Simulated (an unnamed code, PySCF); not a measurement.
Species: C3H3F2 (charge 0, doublet). It need not be the lowest isomer of its formula. 
Geometry from a B3LYP-D3(BJ)/def2-TZVP (unnamed code) optimisation:
```xyz
8

C      1.9151    -0.5032    -0.2980
C      0.8455    -0.2162     0.5289
C     -0.4094     0.1079     0.1011
F     -1.4231     0.3801     0.9059
F     -0.7732     0.1915    -1.1665
H      1.8173    -0.4874    -1.3737
H      2.8773    -0.7509     0.1224
H      0.9644    -0.2375     1.6049
```
Charge 0, spin multiplicity 2.
Markedly spin-contaminated UHF reference, which strains HF, MP2 and, less, CCSD(T): C=C[C](F)F.

Quantity: enthalpy of formation at 298 K (from the atomisation energy, B3LYP-D3(BJ)/def2-TZVP harmonic zero-point and thermal terms from PySCF, and the atoms' enthalpies of formation in the G2/97 table; no spin-orbit terms, and no core term in the frozen-core levels), in kcal/mol. Correlated levels leave the core frozen unless marked. Open shells are spin-unrestricted. No spin-orbit coupling. Non-relativistic. The coupled-cluster limit lacks core correlation, which all-electron functionals hold. CBS marks a two-point X^-3 extrapolation of the correlation energy; Hartree-Fock from the larger set. The bracket is a focal-point correction in the basis named.

```tsv
level	program	enthalpy of formation at 298 K (kcal/mol)	minus last row
HF/cc-pVDZ	unnamed code	178.4	229.4
PBE-D3(BJ)/def2-TZVPD	unnamed code + dftd3	-91.7	-40.7
BLYP-D3(BJ)/def2-TZVPD	unnamed code + dftd3	-62.8	-11.8
BLYP-D4/def2-TZVPD	unnamed code + dftd4	-63.1	-12.1
revPBE-D4/def2-TZVPD	unnamed code + dftd4	-65.0	-14.0
r2SCAN/def2-TZVPD	unnamed code	-65.3	-14.3
PBE0-D3(BJ)/def2-TZVPD	unnamed code + dftd3	-66.9	-15.9
PBE0/def2-QZVPP	unnamed code	-65.3	-14.3
BHLYP-D3(BJ)/def2-TZVPD	unnamed code + dftd3	-23.7	27.3
LC-wPBE-D4/def2-TZVPD	unnamed code + dftd4	-65.2	-14.2
wB97M-V/def2-TZVPD	unnamed code	-56.8	-5.8
wB97X-V/def2-TZVPD	unnamed code	-55.9	-4.9
B2GP-PLYP-D4/def2-TZVPD	unnamed code + dftd4	-44.7	6.3
B2GP-PLYP/def2-TZVPD	unnamed code	-43.6	7.4
B2PLYP-D3(BJ)/def2-TZVPD	unnamed code + dftd3	-49.1	1.9
MP2/6-31G*	unnamed code	-9.2	41.8
CCSD(T)/6-31G*	unnamed code	4.8	55.8
CCSD(T)/cc-pwCVTZ	unnamed code	-32.0	19.0
RI-MP2/CBS(cc-pVTZ,cc-pVQZ)+[CCSD(T)-MP2]/cc-pVTZ	unnamed code	-51.3	-0.3
RI-MP2/CBS(cc-pVTZ,cc-pVQZ)+[CCSD(T)-MP2]/cc-pVQZ	unnamed code	-51.1	-0.1
CCSD(T)/CBS(cc-pVTZ,cc-pVQZ)	unnamed code	-51.0	0.0
```
